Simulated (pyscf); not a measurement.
PySCF, gas phase, ωB97X-D3(BJ)/def2-SVP geometries.

Problem. PBE/def2-TZVP puts the barrier of H₃Ge–SnH₃ (SMILES [GeH3][SnH3]) + HF (SMILES F) -> F–SnH₃ (SMILES [F][SnH3]) + GeH₄ (SMILES [GeH4]) (four-centre exchange; singlet surface; Ge–Sn, F–H broken, F–Sn, Ge–H formed) at 115.2 kJ/mol and the reaction energy at -13.4 kJ/mol, from the separated reactants. What do r²SCAN/def2-TZVP, B3LYP-D3(BJ)/def2-TZVP, ωB97M-D3(BJ)/def2-TZVP give on the same structures?

Solution. r²SCAN: ΔE‡ = 123.4 kJ/mol, ΔE = -19.0 kJ/mol; B3LYP-D3(BJ): ΔE‡ = 136.7 kJ/mol, ΔE = -17.1 kJ/mol; ωB97M-D3(BJ): ΔE‡ = 145.2 kJ/mol, ΔE = -18.0 kJ/mol. PBE's barrier lies under all of them, by 8.2 to 30.0 kJ/mol. Its reaction energy lies over all of them, by 3.7 to 5.7 kJ/mol. The same reactants have a lower exit, to F–SnH₂–GeH₃ + H₂ (barrier +110.4 kJ/mol at ωB97M-D3(BJ)/def2-TZVP, against +145.2 kJ/mol here). One saddle was located; it need not be the lowest between these sides. Elements up to Kr have no core potential and no relativistic terms here. Elements past Kr carry the def2 core potentials, without spin-orbit coupling.
